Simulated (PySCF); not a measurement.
**¹⁹F chemical shifts**

PySCF 2.14.0 with density-fitted response routines calculation with shielding tensors at PBE0/pcSseg-1 (GIAO) and GFN2-xTB geometry; one computed conformer, no solvent, non-relativistic Hamiltonian, equivalent nuclei averaged.

Shieldings were converted by a linear fit to measured shifts: ¹⁹F (scatter 6.0 ppm rms, 7.0 ppm with the 5 outliers that the fit left out vs CFCl3, solution or neat liquid, with a term for F on sp3 carbon). Occasional misses reach two or three times the rms, and more in compound classes unlike the fitted ones.

(1) Give the ¹⁹F shifts of `CC(C)(CF)C(=O)Cl`, `FC[SiH3]`, `C[C@H](S)CC(F)F`.

(2) Match the shifts -105.8, -127.3, -191.8, -232.5, -260.5, -278.1 ppm to `C=C[C@H](C)/C(=C\F)SC`, `N#CCF`, `FC[SiH3]`, `C[SiH2]O[SiH2]CF`, `CC(C)[C@@H](F)C(=O)Cl`, `Fc1cpcs1`.

Answers

(1) 
```csv
compound,environment,δ (ppm)
CC(C)(CF)C(=O)Cl,fluorine on an sp3 carbon,-231.8
FC[SiH3],fluorine on an sp3 carbon,-260.5
[CH3:1][C@H:2]([SH:3])[CH2:4][CH:5]([F:6])[F:7],F7: fluorine of a CF2 group,-120.7
[CH3:1][C@H:2]([SH:3])[CH2:4][CH:5]([F:6])[F:7],F6: fluorine of a CF2 group,-123.7
```

(2) -105.8: Fc1cpcs1 (aryl fluorine); -127.3: C=C[C@H](C)/C(=C\F)SC (vinylic fluorine); -191.8: CC(C)[C@@H](F)C(=O)Cl (fluorine on an sp3 carbon); -232.5: N#CCF (fluorine on an sp3 carbon); -260.5: FC[SiH3] (fluorine on an sp3 carbon); -278.1: C[SiH2]O[SiH2]CF (fluorine on an sp3 carbon).

Time and hardware: 9 timed runs behind this (PBE0/pcSseg-1 NMR shielding; inputs of 6 to 20 atoms) took 3.9 to 85 s of wall time each (median 27 s), on one thread of Arm Neoverse V1 or Arm Neoverse V2 (where recorded). Some hosts were shared with other jobs.
